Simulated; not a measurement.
**Loss of HF: C4H7F → C4H6 + HF**

Species: C4H7F `C/C=C(/C)F`, singlet; C4H6 (2-butyne) `CC#CC`, singlet; HF (hydrogen fluoride), singlet. 

Shapes, held fixed at every level: PBE0-D4/def2-TZVP. Programs: an electronic-structure code. The zero-point and thermal change to 298 K, harmonic and unscaled (PBE0-D4/def2-TZVP), is -10.3 kJ/mol.

```tsv
level	kind	ΔH(298 K) (kJ/mol)	less CCSD(T)/CBS estimate	core time (sum over the molecules)
HF/def2-SVP	Hartree–Fock	+107.7	+15.1	–
PBE-D4/def2-TZVPP	GGA	+116.5	+23.9	9.9 s
BHLYP-D4/def2-TZVPP	global hybrid	+112.0	+19.4	10 s
PBE0-D4/def2-TZVPP	global hybrid	+119.8	+27.2	10 s
r2SCAN0-D4/def2-TZVPP	global hybrid	+121.3	+28.7	15 s
CCSD/def2-TZVPP	coupled cluster or CI	+95.6	+3.0	–
CCSD(T)/CBS estimate	coupled cluster or CI	+92.6	0.0	5.9 min
```

The highest level, CCSD(T)/CBS estimate, gives ΔH(298 K) = +92.6 kJ/mol; the levels span +92.6 to +121.3. The column of differences is taken from that level and isn't an error. No measured value is set beside it here. The CBS estimate extrapolates MP2 from def2-TZVPP and def2-QZVPP and adds CCSD(T) − MP2 in the triple-zeta set, cores frozen. Core time is wall time times threads, on shared x86 and Arm servers, and rough.

Time and hardware: 21 of the runs behind this (inputs of 2 to 12 atoms) needed 0.15 to 92 s of wall time each (median 1.9 s), on 2 to 4 threads of Intel Xeon 6975P-C (where recorded). Some hosts were shared, and the program was a development build.
